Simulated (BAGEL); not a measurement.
**BSiH5 (boranylsilane), step by step**

Wanted: the energy (HF/def2-SVP), then the energy (NEVPT2(2,2)/def2-SVP), then a single-point energy (CASPT2(2,2)/def2-SVP) of BSiH5 (boranylsilane). 

The calculation is run with BAGEL 1.2.2.

1 further run of the same task is left out (set aside as unsound or not needed).

**1. The structure to begin with**

BSiH5 has 7 atoms, charge 0, and is taken as a singlet. As SMILES, `B[SiH3]`. The B1–H4 distance was set to 2.749 Å, away from the relaxed value. At this shape a bond of the SMILES string is far longer than usual.

Bond lengths: B1–Si2 2.010 Å, B1–H3 1.196 Å, Si2–H5 1.492 Å, Si2–H6 1.492 Å, Si2–H7 1.487 Å. Angles: B1–Si2–H5 108.8°, B1–Si2–H6 108.8°, B1–Si2–H7 115.1°, Si2–B1–H3 118.9°, H5–Si2–H6 107.3°, H5–Si2–H7 108.3°, H6–Si2–H7 108.3°.

**2. A single-point energy at HF/def2-SVP (density fitting with svp-jkfit) (run 1)**

input.json

```json
{ "bagel" : [

{
  "title" : "molecule",
  "basis" : "svp",
  "df_basis" : "svp-jkfit",
  "geometry" : [
    { "atom" : "B", "xyz" : [    -2.41448795,    -0.49405189,     0.06400124 ] },
    { "atom" : "Si", "xyz" : [    -2.16447719,     3.23683440,    -0.60269413 ] },
    { "atom" : "H", "xyz" : [    -4.46068340,    -1.44193851,     0.22613975 ] },
    { "atom" : "H", "xyz" : [     1.71284776,    -3.59520395,     0.63381414 ] },
    { "atom" : "H", "xyz" : [    -3.49692308,     3.81905902,    -3.01908693 ] },
    { "atom" : "H", "xyz" : [    -3.51128499,     4.61898009,     1.45351686 ] },
    { "atom" : "H", "xyz" : [     0.45354939,     4.24500329,    -0.77465921 ] }
  ]
},

{
  "title" : "hf"
},

{
  "title" : "print",
  "file" : "orbitals.molden",
  "orbitals" : "true"
}

]}
```

On the command line:

```sh
BAGEL_NUM_THREADS=1 BAGEL input.json > input.out
```

The log of the run:

```text
* using 1 threads per process

  ===============================================================
  ===============================================================

  *** Geometry ***

  { "atom" : "B", "xyz" : [     -2.414488,     -0.494052,      0.064001 ] },
  { "atom" : "Si", "xyz" : [     -2.164477,      3.236834,     -0.602694 ] },
  { "atom" : "H", "xyz" : [     -4.460683,     -1.441939,      0.226140 ] },
  { "atom" : "H", "xyz" : [      1.712848,     -3.595204,      0.633814 ] },
  { "atom" : "H", "xyz" : [     -3.496923,      3.819059,     -3.019087 ] },
  { "atom" : "H", "xyz" : [     -3.511285,      4.618980,      1.453517 ] },
  { "atom" : "H", "xyz" : [      0.453549,      4.245003,     -0.774659 ] },

  Number of auxiliary basis functions:      293

  Since a DF basis is specified, we compute 2- and 3-index integrals:
    o Being stored without compression. Storage requirement is 0.008 GB

  Number of basis functions:       57
  Number of electrons      :       24

    * METHOD: MOLECULE                             0.06

  *** RHF ***

  === Nuclear Repulsion ===
    45.2588297817

      * DIIS with orbital gradients will be used.

  === RHF iteration (svp) ===
      0       -316.11230480          0.01134736           0.01
      1       -316.16586538          0.00386940           0.01
      2       -316.17232852          0.00162046           0.01
      3       -316.17348506          0.00027017           0.01
      4       -316.17352677          0.00007579           0.01
      5       -316.17353096          0.00001931           0.01
      6       -316.17353125          0.00000646           0.01
      7       -316.17353128          0.00000139           0.01
      8       -316.17353129          0.00000026           0.01
      9       -316.17353129          0.00000005           0.01
     10       -316.17353129          0.00000001           0.01
     11       -316.17353129          0.00000000           0.01
    * SCF iteration converged.

    * Permanent dipole moment:
           (    1.009774,    -0.809705,     0.148495) a.u.

    * METHOD: HF                                   0.15

    * METHOD: PRINT                                0.01

  ===============================================================
```

Run time: 0.42 s. Hardware: 1 thread of Intel Xeon Platinum 8488C (Sapphire Rapids), shared host; peak memory 0.15 GiB.

**3. The energy at NEVPT2(2,2)/def2-SVP (density fitting with svp-jkfit) (run 2)**

calc.json

```json
{ "bagel" : [

{
  "title" : "molecule",
  "basis" : "svp",
  "df_basis" : "svp-jkfit",
  "geometry" : [
    { "atom" : "B", "xyz" : [    -2.41448795,    -0.49405189,     0.06400124 ] },
    { "atom" : "Si", "xyz" : [    -2.16447719,     3.23683440,    -0.60269413 ] },
    { "atom" : "H", "xyz" : [    -4.46068340,    -1.44193851,     0.22613975 ] },
    { "atom" : "H", "xyz" : [     1.71284776,    -3.59520395,     0.63381414 ] },
    { "atom" : "H", "xyz" : [    -3.49692308,     3.81905902,    -3.01908693 ] },
    { "atom" : "H", "xyz" : [    -3.51128499,     4.61898009,     1.45351686 ] },
    { "atom" : "H", "xyz" : [     0.45354939,     4.24500329,    -0.77465921 ] }
  ]
},

{
  "title" : "hf"
},

{
  "title" : "nevpt2",
  "nstate" : 1,
  "nact" : 2,
  "nclosed" : 11,
  "active" : [12, 13],
  "maxiter" : 200,
  "natocc" : true,
  "ncore" : 6
},

{
  "title" : "print",
  "file" : "orbitals.molden",
  "orbitals" : true
}

]}
```

On the command line:

```sh
BAGEL_NUM_THREADS=1 BAGEL calc.json > calc.out
```

The log of the run:

```text
* using 1 threads per process

  ===============================================================
  ===============================================================

  *** Geometry ***

  { "atom" : "B", "xyz" : [     -2.414488,     -0.494052,      0.064001 ] },
  { "atom" : "Si", "xyz" : [     -2.164477,      3.236834,     -0.602694 ] },
  { "atom" : "H", "xyz" : [     -4.460683,     -1.441939,      0.226140 ] },
  { "atom" : "H", "xyz" : [      1.712848,     -3.595204,      0.633814 ] },
  { "atom" : "H", "xyz" : [     -3.496923,      3.819059,     -3.019087 ] },
  { "atom" : "H", "xyz" : [     -3.511285,      4.618980,      1.453517 ] },
  { "atom" : "H", "xyz" : [      0.453549,      4.245003,     -0.774659 ] },

  Number of auxiliary basis functions:      293

  Since a DF basis is specified, we compute 2- and 3-index integrals:
    o Being stored without compression. Storage requirement is 0.008 GB

  Number of basis functions:       57
  Number of electrons      :       24

    * METHOD: MOLECULE                             0.07

  *** RHF ***

  === Nuclear Repulsion ===
    45.2588297817

      * DIIS with orbital gradients will be used.

  === RHF iteration (svp) ===
      0       -316.11230480          0.01134736           0.01
      1       -316.16586538          0.00386940           0.01
      2       -316.17232852          0.00162046           0.01
      3       -316.17348506          0.00027017           0.01
      4       -316.17352677          0.00007579           0.01
      5       -316.17353096          0.00001931           0.01
      6       -316.17353125          0.00000646           0.01
      7       -316.17353128          0.00000139           0.01
      8       -316.17353129          0.00000026           0.01
      9       -316.17353129          0.00000005           0.01
     10       -316.17353129          0.00000001           0.01
     11       -316.17353129          0.00000000           0.01
    * SCF iteration converged.

    * Permanent dipole moment:
           (    1.009774,    -0.809705,     0.148495) a.u.

    * METHOD: HF                                   0.15

    * freezing 6 orbitals
  ---------------------------
      CASSCF calculation
  ---------------------------

    ==== Active orbitals : =====
         Orbital 12
         Orbital 13
    ============================

    * nstate   :      1
    * nclosed  :     11
    * nact     :      2
    * nvirt    :     44
  === CASSCF iteration (svp) ===

    * Using the second-order algorithm

      0  0      -316.22335761     7.67e-03      0.01

      1  0      -316.24721067     1.41e-03      0.06

      2  0      -316.24787088     4.28e-04      0.06

      3  0      -316.24790859     1.20e-04      0.06

      4  0      -316.24791139     3.27e-05      0.06

      5  0      -316.24791160     8.94e-06      0.07

      6  0      -316.24791161     2.44e-06      0.06

      7  0      -316.24791161     6.65e-07      0.07

      8  0      -316.24791161     1.81e-07      0.06

      9  0      -316.24791161     4.95e-08      0.06

     10  0      -316.24791161     1.35e-08      0.05

     11  0      -316.24791161     3.68e-09      0.05

    * Second-order optimization converged. *

     guess   0:   closed 1.                   open ..

  === FCI iteration ===

      0  0      -316.16098210     8.38e-02      0.00
      1  0      -316.24248670     2.13e-02      0.00
      2  0 *    -316.24791161     9.73e-17      0.00

     * ci vector, state   0, <S^2> = 0.0000
       2.     0.8861272198
       .2    -0.4634420679

  === DF-NEVPT2 calculation ===

    * 3-index integral transformation done
    * assembly done

      NEVPT2 correlation energy:   -0.1647141069      0.03

          (+0)     -0.1405296654
          (+0)'    -0.0045370081
          (+1)     -0.0038886522
          (+1)'    -0.0000000000
          (+2)     -0.0001293799
          (-1)     -0.0146780982
          (-1)'     0.0000000000
          (-2)     -0.0009513032

      NEVPT2 total energy:       -316.4126257205

    * METHOD: NEVPT2                               0.75

    * METHOD: PRINT                                0.01

  ===============================================================
```

It took 1.2 s on 1 thread of Intel Xeon Platinum 8488C (Sapphire Rapids), shared host; peak memory 0.15 GiB.

**4. The energy at CASPT2(2,2)/def2-SVP (density fitting with svp-jkfit) (run 3)**

input.json, as its differences from that of step 2:

```diff
@@ -6,2 +6,3 @@
   "df_basis" : "svp-jkfit",
+  "angstrom" : false,
   "geometry" : [
@@ -17,11 +18,9 @@
 
-{
-  "title" : "hf"
-},
+{ "title" : "hf" },
 
-{
-  "title" : "print",
-  "file" : "orbitals.molden",
-  "orbitals" : "true"
-}
+{ "title" : "casscf", "nstate" : 1, "nact" : 2, "nclosed" : 11, "active" : [12, 13], "maxiter" : 200, "natocc" : true },
+
+{ "title" : "print", "file" : "orbitals.molden", "orbitals" : true },
+
+{ "title" : "smith", "method" : "caspt2", "ms" : true, "xms" : true, "sssr" : true, "shift" : 0.2, "shift_imag" : true, "ncore" : 6 }
```

On the command line:

```sh
BAGEL_NUM_THREADS=1 BAGEL input.json > input.out
```

The log of the run:

```text
* using 1 threads per process

  ===============================================================
  ===============================================================

  *** Geometry ***

  { "atom" : "B", "xyz" : [     -2.414488,     -0.494052,      0.064001 ] },
  { "atom" : "Si", "xyz" : [     -2.164477,      3.236834,     -0.602694 ] },
  { "atom" : "H", "xyz" : [     -4.460683,     -1.441939,      0.226140 ] },
  { "atom" : "H", "xyz" : [      1.712848,     -3.595204,      0.633814 ] },
  { "atom" : "H", "xyz" : [     -3.496923,      3.819059,     -3.019087 ] },
  { "atom" : "H", "xyz" : [     -3.511285,      4.618980,      1.453517 ] },
  { "atom" : "H", "xyz" : [      0.453549,      4.245003,     -0.774659 ] },

  Number of auxiliary basis functions:      293

  Since a DF basis is specified, we compute 2- and 3-index integrals:
    o Being stored without compression. Storage requirement is 0.008 GB

  Number of basis functions:       57
  Number of electrons      :       24

    * METHOD: MOLECULE                             0.07

  *** RHF ***

  === Nuclear Repulsion ===
    45.2588297817

      * DIIS with orbital gradients will be used.

  === RHF iteration (svp) ===
      0       -316.11230480          0.01134736           0.01
      1       -316.16586538          0.00386940           0.01
      2       -316.17232852          0.00162046           0.01
      3       -316.17348506          0.00027017           0.01
      4       -316.17352677          0.00007579           0.01
      5       -316.17353096          0.00001931           0.01
      6       -316.17353125          0.00000646           0.01
      7       -316.17353128          0.00000139           0.01
      8       -316.17353129          0.00000026           0.01
      9       -316.17353129          0.00000005           0.01
     10       -316.17353129          0.00000001           0.01
     11       -316.17353129          0.00000000           0.01
    * SCF iteration converged.

    * Permanent dipole moment:
           (    1.009774,    -0.809705,     0.148495) a.u.

    * METHOD: HF                                   0.15

  ---------------------------
      CASSCF calculation
  ---------------------------

    ==== Active orbitals : =====
         Orbital 12
         Orbital 13
    ============================

    * nstate   :      1
    * nclosed  :     11
    * nact     :      2
    * nvirt    :     44
  === CASSCF iteration (svp) ===

    * Using the second-order algorithm

      0  0      -316.22335761     7.67e-03      0.00

      1  0      -316.24721067     1.41e-03      0.06

      2  0      -316.24787088     4.28e-04      0.06

      3  0      -316.24790859     1.20e-04      0.06

      4  0      -316.24791139     3.27e-05      0.06

      5  0      -316.24791160     8.94e-06      0.06

      6  0      -316.24791161     2.44e-06      0.06

      7  0      -316.24791161     6.65e-07      0.06

      8  0      -316.24791161     1.81e-07      0.06

      9  0      -316.24791161     4.95e-08      0.06

     10  0      -316.24791161     1.35e-08      0.05

     11  0      -316.24791161     3.68e-09      0.04

    * Second-order optimization converged. *

     guess   0:   closed 1.                   open ..

  === FCI iteration ===

      0  0      -316.16098210     8.38e-02      0.00
      1  0      -316.24248670     2.13e-02      0.00
      2  0 *    -316.24791161     9.73e-17      0.00

     * ci vector, state   0, <S^2> = 0.0000
       2.     0.8861272198
       .2    -0.4634420679

    * METHOD: CASSCF                               0.67

    * METHOD: PRINT                                0.01

  === SMITH program ===

    * freezing 6 orbitals

    * Approximate memory requirement for SMITH calulation per MPI process:
      o Storage requirement for T-amplitude, lambda, and residual is 0.00 GB
      o Storage requirement for MO integrals is 0.00 GB
    * Calculating and saving rdm4f

    * Zeroth order energy : state  0       -0.4201119594

    * CASPT2 iteration is performed using orthogonal basis

      -------------------------------------------  CASPT2 iteration  ---------------------------------------------------
       #      aibj      arbs      arbi      airj      risj      airs      arst      rist         Etot      error   time
      ------------------------------------------------------------------------------------------------------------------

       0  -0.13955  -0.00122  -0.01585  -0.00440  -0.00022  -0.00463  -0.00000  -0.00000   -0.1658798  0.0006748   0.02
       1  -0.13957  -0.00123  -0.01587  -0.00442  -0.00023  -0.00468  -0.00000  -0.00000   -0.1659963  0.0000866   0.01
       2  -0.13957  -0.00123  -0.01587  -0.00442  -0.00023  -0.00468  -0.00000  -0.00000   -0.1659983  0.0000114   0.01
       3  -0.13957  -0.00123  -0.01587  -0.00442  -0.00023  -0.00468  -0.00000  -0.00000   -0.1659983  0.0000017   0.01
       4  -0.13957  -0.00123  -0.01587  -0.00442  -0.00023  -0.00468   0.00000  -0.00000   -0.1659983  0.0000002   0.02

      ------------------------------------------------------------------------------------------------------------------

    * CASPT2 energy : state  0     -316.4154984186
        w/o shift correction       -316.4139099276
        reference weight              0.9303432760

    * METHOD: SMITH                                0.11

  ===============================================================
```

Run time: 1.2 s. Hardware: 1 thread of Intel Xeon Platinum 8488C (Sapphire Rapids), shared host; peak memory 0.15 GiB.

**5. Results**

| quantity | value |
| --- | --- |
| run 1, HF/def2-SVP: total energy | -316.17353 Eh |
| run 1, HF/def2-SVP: dipole moment | 3.31 D |
| run 1, HF/def2-SVP: HOMO energy | -8.28 eV |
| run 1, HF/def2-SVP: LUMO energy | 0.11 eV |
| run 1, HF/def2-SVP: HOMO–LUMO gap | 8.39 eV |
| run 2, NEVPT2(2,2)/def2-SVP: total energy | -316.41263 Eh |
| run 3, CASPT2(2,2)/def2-SVP: total energy | -316.41550 Eh |

One bond (run 1, HF/def2-SVP) is far stretched, which a spin-restricted single reference describes badly; a broken-symmetry solution may lie lower.
